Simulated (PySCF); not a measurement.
# One shape, several levels: triplet CH4S2

Aim: a comparison of 6 runs (UHF/STO-3G, UHF/3-21G, UB3LYP/6-31G*, U-wB97M-V/aug-cc-pVDZ, UB2PLYP/aug-cc-pVDZ, USCS-MP2/aug-cc-pVDZ) of triplet CH4S2. The job is set up through a Python script.

Program for the calculation: PySCF 2.14.0.

2 further runs of the same task are left out: 2 set aside as unsound or not needed. Runs told in other sessions of the task aren't counted.

## Step 1: The molecule

The species is CH4S2 (7 atoms), meant as a triplet with charge 0. SMILES of the parent species: `CSS`. The coordinates come from a PBE0-D4/def2-TZVP relaxation. This is one conformer, not always the lowest. That shape belongs to the parent species and isn't relaxed for this state.

Bond lengths: C1–S2 1.802 Å, S2–S3 2.037 Å, C1–H4 1.090 Å, C1–H5 1.089 Å, C1–H6 1.093 Å, S3–H7 1.349 Å. Angles: C1–S2–S3 103.0°, S2–C1–H4 111.1°, S2–C1–H5 110.8°, S2–C1–H6 106.0°, S2–S3–H7 99.3°, H4–C1–H5 110.4°, H4–C1–H6 109.2°, H5–C1–H6 109.3°.

## Step 2: A single-point energy at UHF/STO-3G (run 1)

Contents of job.py:

```python
from pyscf import gto, scf

mol = gto.M(
    atom='''
C     -0.757700     0.531000    -0.254500
S      0.410700     0.313400     1.100600
S      1.938900    -0.712100     0.227800
H     -1.170500    -0.425600    -0.574100
H     -0.285300     1.039300    -1.094100
H     -1.562500     1.156200     0.139800
H      1.487600    -1.970200     0.408600
''',
    basis='sto-3g',
    verbose=3,
    max_memory=1860,
    charge=0,
    spin=2,
)

calc0 = scf.UHF(mol)
calc0.conv_tol = 1e-10
calc0.kernel()
if not calc0.converged:
    calc0 = calc0.newton().run(calc0.mo_coeff, calc0.mo_occ)

e_final = calc0.e_tot
print('E = %.10f Eh' % e_final)
```

Started as:

```sh
OMP_NUM_THREADS=1 python job.py
```

The program printed:

```text
WARN: HOMO 0.135403515258149 >= LUMO -0.225322579008752

converged SCF energy = -825.870227446204  <S^2> = 2.0099573  2S+1 = 3.0066308
E = -825.8702274462 Eh
```

Wall time 0.58 s (1 thread of Arm Neoverse V2, shared host); peak memory 0.1 GiB.

## Step 3: The energy at UHF/3-21G (run 2)

Contents of input.py:

```python
from pyscf import gto, scf

mol = gto.Mole()
mol.atom = '''
C       -0.757700       0.531000      -0.254500
S        0.410700       0.313400       1.100600
S        1.938900      -0.712100       0.227800
H       -1.170500      -0.425600      -0.574100
H       -0.285300       1.039300      -1.094100
H       -1.562500       1.156200       0.139800
H        1.487600      -1.970200       0.408600
'''
mol.basis = '3-21g'
mol.charge = 0
mol.spin = 2
mol.max_memory = 1860
mol.verbose = 3
mol.build()

mf = scf.UHF(mol)
mf.conv_tol = 1e-10
mf.kernel()
if not mf.converged:
    mf = mf.newton().run(mf.mo_coeff, mf.mo_occ)

energy = mf.e_tot
print('Final energy', energy)
```

Started as:

```sh
OMP_NUM_THREADS=1 python input.py
```

The program printed:

```text
WARN: HOMO 0.0209003070530105 >= LUMO -0.256888601556226

converged SCF energy = -830.913249047743  <S^2> = 2.0123502  2S+1 = 3.0082222
Final energy -830.9132490477431
```

It took 0.67 s on 1 thread of Arm Neoverse V2, shared host; peak memory 0.1 GiB.

Runs 3 to 5 aren't shown in full; the table further down has their settings and results.

## Step 4: The energy at USCS-MP2/aug-cc-pVDZ (run 6)

Contents of run.py:

```python
from pyscf import gto, mp

system = gto.M(
    atom='''
C   -0.757700   0.531000  -0.254500
S    0.410700   0.313400   1.100600
S    1.938900  -0.712100   0.227800
H   -1.170500  -0.425600  -0.574100
H   -0.285300   1.039300  -1.094100
H   -1.562500   1.156200   0.139800
H    1.487600  -1.970200   0.408600
''',
    verbose=3,
    basis='aug-cc-pvdz',
    spin=2,
    max_memory=1860,
    charge=0,
)

hf = system.UHF()
hf.conv_tol = 1e-10
hf.kernel()
if not hf.converged:
    hf = hf.newton().run(hf.mo_coeff, hf.mo_occ)

pt = mp.MP2(hf, frozen=11).run()
e_tot = hf.e_tot + 1.2 * pt.e_corr_os + pt.e_corr_ss / 3
print('E = %.10f Eh' % e_tot)
```

Started as:

```sh
OMP_NUM_THREADS=1 python run.py
```

The program printed:

```text
WARN: HOMO 0.00223980126726708 >= LUMO -0.255833696580059

converged SCF energy = -835.116365222855  <S^2> = 2.028648  2S+1 = 3.0190383
E(UMP2) = -835.542433498472  E_corr = -0.426068275617697
E(SCS-UMP2) = -835.53533190354  E_corr = -0.41896668068548
E = -835.5353319035 Eh
```

Run time: 7.2 s. Hardware: 1 thread of Arm Neoverse V2, shared host; peak memory 0.34 GiB.

## Step 5: The series

```csv
run,level,integration grid,nlc grid,energy (Eh),dipole moment (D) of the reference,HOMO energy (eV),LUMO energy (eV),wall time
1,UHF/STO-3G,–,–,-825.870227,3.11,-0.85,4.38,0.58 s
2,UHF/3-21G,–,–,-830.913249,4.11,-5.61,-0.70,0.67 s
3,UB3LYP/6-31G* (spherical functions),5,–,-836.728343,2.95,-2.59,–,23 s
4,U-wB97M-V/aug-cc-pVDZ,5,1,-836.671320,3.01,-4.81,-2.96,4.4 min
5,UB2PLYP/aug-cc-pVDZ,5,–,-836.425585,3.28,-3.77,-3.36,61 s
6,USCS-MP2/aug-cc-pVDZ,–,–,-835.535332,3.54,-5.23,-0.48,7.2 s
```

## Step 6: Outcome

| quantity | value |
| --- | --- |
| run 6: total energy | -835.53533 Eh |
| run 6: dipole moment (Hartree–Fock density) | 3.54 D |
| run 6: HOMO energy (Hartree–Fock orbitals) (highest over α and β) | -5.23 eV |
| run 6: LUMO energy (Hartree–Fock orbitals) (lowest over α and β) | -0.48 eV |
| run 6: correlation energy (11 core orbitals frozen) | -419.0 mEh |
| run 6: ⟨S²⟩ of the reference determinant | 2.029 |

Over runs 1, 2, 3, 4, 5 the dipole moment (its size) runs from 2.95 D (UB3LYP/6-31G*) to 4.11 D (UHF/3-21G). The two ends differ in method and basis. Totals of different functionals can't be ranked against each other. In run 1 the basis is minimal, so the values are rough. All runs together took 6 min, the longest 4.4 min.
